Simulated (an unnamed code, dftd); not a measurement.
Species: C₃H₃, charge 0, doublet. C3H3 (SMILES C(#[C])C, doublet).
B3LYP-D3(BJ)/def2-TZVP minimum from the unnamed code:
```
C
H 1 1.0921
H 1 1.0921 2 109.45
H 1 1.0948 2 107.59 3 -116.62
C 1 1.4493 2 111.24 4 -120.05
C 5 1.2489 1 163.28 2 118.85
```
Charge 0, spin multiplicity 2.

Quantity: atomisation energy (electronic, to ground-state atoms), in kcal/mol. Radicals and triplets start from unrestricted determinants; spin-orbit coupling is neglected. Correlated methods leave the cores frozen. Rows without X2C or -DK are non-relativistic. CBS(X,Y): correlation extrapolated as X^-3, Hartree-Fock from the larger set. A bracket is a step between two methods taken in the basis named. Functionals run without relativity, which enters their misses. Double hybrids freeze cores in their MP2 part. 'core' is core correlation in cc-pwCVTZ, 'X2C' scalar relativity in cc-pVTZ-DK, both at CCSD(T). Where a partner has so few electrons that a lower coupled-cluster level is exact, that level stands in. The UHF reference of C3H3 ([C]#CC, doublet) is spin-contaminated (<S^2> up to 0.09 over the pure value in the sets run). The determinant of C3H3 ([C]#CC, doublet) is a saddle point of the SCF energy; a lower one exists, which strains HF and MP2.

Compared with CCSD(T)/CBS(cc-pVTZ,cc-pVQZ) + [CCSDT(Q) - CCSD(T)]/cc-pVDZ + core + X2C (unnamed code): 565.6 kcal/mol.

Costs are rough ratios of core time, to one figure, on one kind of shared machine, summed over the single points of the molecules; atoms, geometries and frequencies are left out. The first row took roughly 10 core seconds; short runs hold start-up time.

| level | program | cost relative to the first row | difference (kcal/mol) |
|---|---|---|---|
| B3LYP-D3(BJ)/def2-TZVPD | unnamed code + dftd3 | 1 | 0.6 |
| CAM-B3LYP-D3(BJ)/def2-TZVPD | unnamed code + dftd3 | 1 | -0.9 |
| PBE-D4/def2-TZVPD | unnamed code + dftd4 | 1 | 20.5 |
| PBE/def2-TZVPD | unnamed code | 1 | 18.8 |
| B2GP-PLYP-D4/def2-TZVPD | unnamed code + dftd4 | 3 | -11.6 |
| CCSD(T)/cc-pVDZ | unnamed code | 3 | -46.1 |
| CCSDT(Q)/aug-cc-pVDZ | unnamed code | 300 | -43.7 |

The dearest row costs roughly 300 times the first. Costs within a factor of two don't rank. The table holds for this case alone.
